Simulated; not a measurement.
Molecule: C₂H₃S, net charge -1, singlet state. It need not be the lowest isomer of its formula. Whether it binds its extra electron was not tested at this geometry. 
Coordinates optimised at B3LYP-D3(BJ)/def2-TZVP:
```
C
H 1 1.0914
H 1 1.0966 2 111.65
C 1 1.4800 2 117.86 3 -150.29
H 4 1.1059 1 106.27 2 159.76
S 1 1.8381 2 112.05 3 128.50
```
Charge -1, spin multiplicity 1.

Basis-set convergence of Hartree-Fock and CCSD correlation energies (hartree) with the program. Valence correlation only, unless marked. Spin-orbit coupling is left out. No relativistic terms.

```json
[
 {"basis": "aug-cc-pV(D+d)Z", "functions": "105", "E(HF)": "-474.93483", "E(corr, CCSD)": "-0.47478"},
 {"basis": "aug-cc-pV(T+d)Z", "functions": "216", "E(HF)": "[?]", "E(corr, CCSD)": "[?]"}
]
```

Problem. Complete the blanks.

Solution. 
- aug-cc-pV(T+d)Z, E(HF): -474.96390
- aug-cc-pV(T+d)Z, E(corr, CCSD): -0.56021
